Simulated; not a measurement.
in.yaml

```yaml
crystal:
  periodic: [false, false, false]
  atoms:
    - {symbol: B, position_ang: [0.000000, 0.000000, 0.936851]}
    - {symbol: Al, position_ang: [0.000000, 0.000000, -0.971962]}
    - {symbol: H, position_ang: [0.000000, 0.000000, 2.577851]}
    - {symbol: H, position_ang: [0.000000, 0.000000, -2.542740]}
basis:
  gaussian: {orbitals: STO-3G}
magnetization: {spin_polarized: false, initial_magnetization: 2}
correlation: {method: ccsd, electrons: outside_noble_gas}
accuracy: high
output: {forces: true}
```

```sh
$ dft run in.yaml --threads 1 --pin off --events-out ev --progress --plain --max-ram 2393MiB
```

Output:

```
262 factors; integrals over basis functions are off by at most 7.8e-9 eV
mean field evaluation 1: about -7188.9547 eV, gradient 1.7e1 eV
mean field evaluation 2: about -7188.9481 eV, gradient 1.7e1 eV
mean field evaluation 4: about -7190.5016 eV, gradient 3.8e0 eV
mean field evaluation 8: about -7190.5830 eV, gradient 6.8e-2 eV
mean field evaluation 16: about -7189.8596 eV, gradient 1.0e1 eV
mean field evaluation 32: about -7187.8269 eV, gradient 6.0e-1 eV
mean field evaluation 64: about -7187.8302 eV, gradient 2.4e-1 eV
mean field -7190.58305442 eV, -264.2490532976 hartree, gradient 2.5e-8 eV, S^2 2.000000; 4 other end points of the search recorded, 0 dependent functions left out
mean field evaluation 96: about -7188.0840 eV, gradient 2.2e-1 eV
determinant -7190.58305442 eV, -264.2490532976 hartree, with singles and doubles -7193.84133154 eV, -264.3687927732 hartree
determinant -7187.83105139 eV, -264.1479190516 hartree, with singles and doubles -7190.54689080 eV, -264.2477243092 hartree
determinant -7187.23781604 eV, -264.1261180548 hartree, with singles and doubles -7189.84346282 eV, -264.2218738077 hartree
6 core orbitals not correlated: weight in the atoms' cores, before any rotation towards them, 0.999 or more for the frozen orbitals, at most 0.000 for the correlated occupied ones
reference -7190.58305442 eV, -264.2490532976 hartree; 5, 3 occupied and 5, 7 virtual orbitals, 262 factors
second order -2.10952751 eV of doubles, -0.08942161 eV of singles
cycle   1  -3.25864428 eV  change   -3.7e-4 eV  update   1.4e-3
cycle   2  -3.25932378 eV  change   -6.8e-4 eV  update   1.0e-3
cycle   3  -3.25979867 eV  change   -4.7e-4 eV  update   4.6e-4
cycle   4  -3.26000288 eV  change   -2.0e-4 eV  update   1.5e-4
cycle   5  -3.26015466 eV  change   -1.5e-4 eV  update   4.7e-5
cycle   6  -3.26018625 eV  change   -3.2e-5 eV  update   2.0e-5
cycle   7  -3.26016851 eV  change    1.8e-5 eV  update   8.9e-6
cycle   8  -3.26015859 eV  change    9.9e-6 eV  update   2.8e-6
cycle   9  -3.26015633 eV  change    2.3e-6 eV  update   1.0e-6
cycle  10  -3.26015658 eV  change   -2.5e-7 eV  update   4.3e-7
cycle  11  -3.26015687 eV  change   -2.9e-7 eV  update   1.7e-7
cycle  12  -3.26015695 eV  change   -7.7e-8 eV  update   6.8e-8
cycle  13  -3.26015690 eV  change    4.6e-8 eV  update   3.5e-8
cycle  14  -3.26015668 eV  change    2.2e-7 eV  update   7.6e-8
cycle  15  -3.26015659 eV  change    9.1e-8 eV  update   3.2e-8
cycle  16  -3.26015657 eV  change    2.1e-8 eV  update   1.2e-8
cycle  17  -3.26015657 eV  change   -1.1e-9 eV  update   4.6e-9
cycle  18  -3.26015657 eV  change  -6.2e-10 eV  update   2.0e-9
cycle  19  -3.26015657 eV  change   3.3e-10 eV  update  8.8e-10
cycle  20  -3.26015657 eV  change   6.5e-10 eV  update  4.3e-10
cycle  21  -3.26015657 eV  change   2.0e-10 eV  update  1.8e-10
WARN: the results are in doubt because among natural orbitals full CI differs from the method by -0.123 eV
the calculation of the forces begins
Total energy: -7193.84321099 eV, -264.3688618418 hartree
Atom 0 at     0.000000     0.000000     0.936851 Å, force     0.000000    -0.000000     2.249597 eV/Å
Atom 1 at     0.000000     0.000000    -0.971962 Å, force    -0.000000     0.000000     1.598533 eV/Å
Atom 2 at     0.000000     0.000000     2.577851 Å, force    -0.000000     0.000000    -5.158177 eV/Å
Atom 3 at     0.000000     0.000000    -2.542740 Å, force     0.000000    -0.000000     1.310047 eV/Å
Dipole moment:     0.000000    -0.000000    -0.610072 e Å
In doubt: among natural orbitals full CI differs from the method by -0.123 eV
```

Forces (eV/Å):
```
B    0.000  0.000  2.250
Al   0.000  0.000  1.599
H    0.000  0.000 -5.158
H    0.000  0.000  1.310
```

Ran on 1 thread of Arm Neoverse V2, shared host: 0.51 s wall, 0.17 GiB peak host memory.
